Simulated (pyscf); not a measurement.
PySCF, gas phase, ωB97X-D3(BJ)/def2-SVP geometries.

### Question
Cl–Ta(Cl)(Cl)(Cl)–Cl (SMILES [Cl][Ta]([Cl])([Cl])([Cl])[Cl]) + H₂S (SMILES S) -> HCl (SMILES Cl) + HS–Ta(Cl)(Cl)(Cl)–Cl (SMILES [SH][Ta]([Cl])([Cl])([Cl])[Cl])
Surface: singlet. Broken: Cl–Ta, H–S. Formed: Cl–H, S–Ta. Give ΔE‡ and ΔE from ωB97M-D3(BJ)/def2-TZVP, relative to the separated reactants.

### Answer
ΔE‡ = 9.4 kcal/mol, ΔE = +6.4 kcal/mol. Zero-point energy shifts the barrier by 0.0 kcal/mol. It is a four-centre exchange, with an imaginary mode of 624i cm⁻¹. On the reactant side the descent ends in an adduct with a S–Ta contact, 18.4 kcal/mol under the separated species and 21.2 kcal/mol under the saddle at ωB97X-D3(BJ)/def2-TZVP. On the product side the descent ends in an adduct with a Cl–Ta contact, 5.1 kcal/mol under the separated species and 3.1 kcal/mol under the saddle at ωB97X-D3(BJ)/def2-TZVP. What is counted as formed (S–Ta) is already present as a longer contact in the reactant adduct; forming that adduct is a step of its own. What is counted as broken (Cl–Ta) persists as a longer contact in the product adduct; parting that adduct is a step of its own. At ωB97X-D3(BJ)/def2-TZVP the barrier from the zero used here is 2.8 kcal/mol. This is the saddle that the search found; another between the same sides may lie lower. Elements past Kr carry the def2 core potentials, without spin-orbit coupling.
